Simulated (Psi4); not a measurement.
# CH5NSi (SMILES C[Si]N) at B3LYP/6-31G(d) (spherical functions)

What is the energy change on altering one bond length of CH5NSi at B3LYP/6-31G* (spherical functions)? 

The calculation is run with Psi4 1.11.

2 further runs of the same task are left out: 2 set aside as unsound or not needed.

**1. The molecule**

CH5NSi: 8 atoms, total charge 0, spin state singlet. SMILES: `C[Si]N`. The shape is that of a PBE0-D4/def2-TZVP optimisation. This is one conformer, not always the lowest.

Bond lengths: C1–Si2 1.904 Å, Si2–N3 1.709 Å, C1–H4 1.094 Å, C1–H5 1.094 Å, C1–H6 1.098 Å, N3–H7 1.008 Å, N3–H8 1.010 Å. Angles: C1–Si2–N3 98.7°, Si2–C1–H4 115.0°, Si2–C1–H5 110.7°, Si2–C1–H6 107.9°, Si2–N3–H7 121.7°, Si2–N3–H8 126.1°, H4–C1–H5 108.8°, H4–C1–H6 108.0°, H5–C1–H6 106.1°, H7–N3–H8 112.1°.

**2. Energy and forces at B3LYP/6-31G(d) (spherical functions)**

File run.py:

```python
import psi4

psi4.set_memory(1600000000)
psi4.set_num_threads(1)
psi4.set_output_file('output.dat', False)

geom = psi4.geometry("""
0 1
C
Si 1 1.90419
N 2 1.708855 1 98.74789
H 1 1.094137 2 114.97527 3 -19.72941
H 1 1.093918 4 108.76565 2 124.80471
H 1 1.097964 5 106.06045 4 -115.95927
H 3 1.00786 2 121.72864 1 -178.27487
H 3 1.010089 7 112.12626 2 -179.70656
symmetry c1
""")

psi4.set_options({
    'basis': '6-31G*',
    'reference': 'rks',
    'puream': True,
    'e_convergence': 1e-09,
    'd_convergence': 1e-08,
    'scf_type': 'pk',
    'dft_radial_points': 99,
    'dft_spherical_points': 590,
})

result, w = psi4.gradient('B3LYP', return_wfn=True)
psi4.oeprop(w, 'DIPOLE', 'MAYER_INDICES', 'WIBERG_LOWDIN_INDICES')
print('gradient / Eh bohr^-1')
print(result.np.round(6))
print(f'energy = {w.energy():.10f} Eh')
```

Run with:

```bash
$ python run.py
```

output.dat:

```text
[...]
  Running in c1 symmetry.
[...]
  Nuclear repulsion =  100.369103443968029
[...]
  Multiplicity = 1
[...]
  Nalpha       = 16
  Nbeta        = 16
[...]
    Number of basis functions: 56
[...]
   @RKS iter   1:  -384.92495630176688   -1.85700e-01   1.67947e-02 DIIS/ADIIS
[...]
   @RKS iter  12:  -385.35083981082477   -1.87583e-12   4.57770e-09 DIIS
[...]
    Orbital Energies [Eh]
    ---------------------
    Doubly Occupied:
       1A    -66.105151     2A    -14.321904     3A    -10.147008
       4A     -5.260846     5A     -3.622440     6A     -3.618256
       7A     -3.614158     8A     -0.855301     9A     -0.684476
      10A     -0.502293    11A     -0.495344    12A     -0.397638
      13A     -0.392756    14A     -0.334248    15A     -0.284445
      16A     -0.207377
[...]
  @RKS Final Energy:  -385.35083981082477
   => Energetics <=
    Nuclear Repulsion Energy =            100.3691034439680294
    One-Electron Energy =                -729.4617112618132069
    Two-Electron Energy =                 272.1188696715420292
    DFT Exchange-Correlation Energy =     -28.3771016645216214
    Empirical Dispersion Energy =           0.0000000000000000
    VV10 Nonlocal Energy =                  0.0000000000000000
    Total Energy =                       -385.3508398108247661
[...]
  -Total Gradient:
     Atom            X                  Y                   Z
    ------   -----------------  -----------------  -----------------
       1        0.000635002647    -0.000470727203     0.003211234337
       2       -0.000182753828    -0.010396977730    -0.006400454724
       3       -0.000079761904     0.003807694952    -0.000367389490
       4       -0.000700450392     0.001778585965     0.001873906828
       5       -0.001308556119    -0.001224076617     0.001349274268
       6        0.001657680168    -0.000259449747     0.001592846133
       7        0.000170711084     0.002354236887    -0.004634504403
       8       -0.000191076006     0.004424305276     0.003371247438
[...]
 Multipole Moments:
 ------------------------------------------------------------------------------------
     Multipole            Electronic (a.u.)      Nuclear  (a.u.)        Total (a.u.)
 ------------------------------------------------------------------------------------
 L = 1.  Multiply by 2.5417464519 to convert [e a0] to [Debye]
 Dipole X            :          0.0669267           -0.0762017           -0.0092750
 Dipole Y            :          1.0179252           -1.8794823           -0.8615571
 Dipole Z            :          3.4932580           -3.7545972           -0.2613392
 Magnitude           :                                                    0.9003693
[...]
```

The script printed:

```text
gradient / Eh bohr^-1
[[ 6.3500e-04 -4.7100e-04  3.2110e-03]
 [-1.8300e-04 -1.0397e-02 -6.4000e-03]
 [-8.0000e-05  3.8080e-03 -3.6700e-04]
 [-7.0000e-04  1.7790e-03  1.8740e-03]
 [-1.3090e-03 -1.2240e-03  1.3490e-03]
 [ 1.6580e-03 -2.5900e-04  1.5930e-03]
 [ 1.7100e-04  2.3540e-03 -4.6350e-03]
 [-1.9100e-04  4.4240e-03  3.3710e-03]]
energy = -385.3508398108 Eh
```

It took 24 s on 1 thread of AMD EPYC 7R43 (Zen 3), shared host; peak memory 0.89 GiB.

**3. The distorted shape: the energy at B3LYP/6-31G(d) (spherical functions)**

File calc.dat:

```
memory 1600 mb

molecule molecule1 {
  0 1
  C
  Si 1 1.90419
  N 2 1.708855 1 98.74789
  H 1 1.094137 2 114.97527 3 -19.72941
  H 1 1.4221 4 108.76566 2 124.80469
  H 1 1.097964 4 108.01637 5 114.69261
  H 3 1.00786 2 121.72864 1 -178.27487
  H 3 1.010089 7 112.12626 2 -179.70656
  units angstrom
  symmetry c1
}

set basis 6-31G*
set puream true
set e_convergence 1e-09
set d_convergence 1e-08
set scf_type pk
set dft_radial_points 99
set dft_spherical_points 590

e_tot, wfn = energy("b3lyp", return_wfn=True)
oeprop(wfn, "QUADRUPOLE", "WIBERG_LOWDIN_INDICES", "DIPOLE", title="B3LYP")
```

Run with:

```bash
$ psi4 -n 1 calc.dat calc.out
```

calc.out:

```text
[...]
  Running in c1 symmetry.
[...]
  Nuclear repulsion =   99.268527336781986
[...]
  Multiplicity = 1
[...]
  Nalpha       = 16
  Nbeta        = 16
[...]
    Number of basis functions: 56
[...]
   @RKS iter   1:  -384.88229669665930   -2.50475e-01   1.67129e-02 ADIIS/DIIS
[...]
   @RKS iter  12:  -385.31485076237158   -5.11591e-13   6.00901e-09 DIIS
[...]
    Orbital Energies [Eh]
    ---------------------
    Doubly Occupied:
       1A    -66.107722     2A    -14.324066     3A    -10.176998
       4A     -5.263218     5A     -3.624735     6A     -3.620607
       7A     -3.616609     8A     -0.857735     9A     -0.670452
      10A     -0.504617    11A     -0.494958    12A     -0.402324
      13A     -0.367041    14A     -0.322545    15A     -0.286086
      16A     -0.209567
[...]
  @RKS Final Energy:  -385.31485076237158
   => Energetics <=
    Nuclear Repulsion Energy =             99.2685273367819860
    One-Electron Energy =                -727.2272750727286166
    Two-Electron Energy =                 270.9486137454604773
    DFT Exchange-Correlation Energy =     -28.3047167718854276
    Empirical Dispersion Energy =           0.0000000000000000
    VV10 Nonlocal Energy =                  0.0000000000000000
    Total Energy =                       -385.3148507623715773
[...]
 Multipole Moments:
 ------------------------------------------------------------------------------------
     Multipole            Electronic (a.u.)      Nuclear  (a.u.)        Total (a.u.)
 ------------------------------------------------------------------------------------
 L = 1.  Multiply by 2.5417464519 to convert [e a0] to [Debye]
 Dipole X            :         -0.1418851            0.0802896           -0.0615955
 Dipole Y            :          0.7225428           -1.6680273           -0.9454845
 Dipole Z            :          3.6408407           -3.8541930           -0.2133523
 Magnitude           :                                                    0.9712127
 L = 2.  Multiply by 1.3450342976 to convert [e a0^2] to [Debye ang]
 Quadrupole XX       :        -26.3204580            6.3998337          -19.9206243
 Quadrupole XY       :         -1.3504118            1.3684676            0.0180558
[...]
```

Wall time 20 s (1 thread of AMD EPYC 7R43 (Zen 3), shared host); peak memory 0.89 GiB.

**4. Outcome**

Level: B3LYP/6-31G* (spherical functions).

| quantity | value |
| --- | --- |
| first shape: total energy | -385.35084 Eh |
| first shape: dipole moment | 2.29 D |
| first shape: HOMO energy | -5.64 eV |
| first shape: LUMO energy | -0.99 eV |
| first shape: HOMO–LUMO gap | 4.65 eV |
| first shape: largest force on an atom | 0.628 eV/Å |
| distorted shape: total energy | -385.31485 Eh |
| distorted shape: dipole moment | 2.47 D |
| distorted shape: HOMO energy | -5.70 eV |
| distorted shape: LUMO energy | -1.05 eV |
| distorted shape: HOMO–LUMO gap | 4.65 eV |
| energy change with the C1–H5 bond stretched from 1.094 to 1.422 Å | 0.979 eV |

With the C1–H5 bond stretched from 1.094 to 1.422 Å the energy rises by 0.98 eV (22.6 kcal/mol). The first shape isn't relaxed at this level, so the change isn't measured from a minimum. The largest force (first shape) is 0.63 eV/Å: the shape isn't a stationary point for this species at this level.
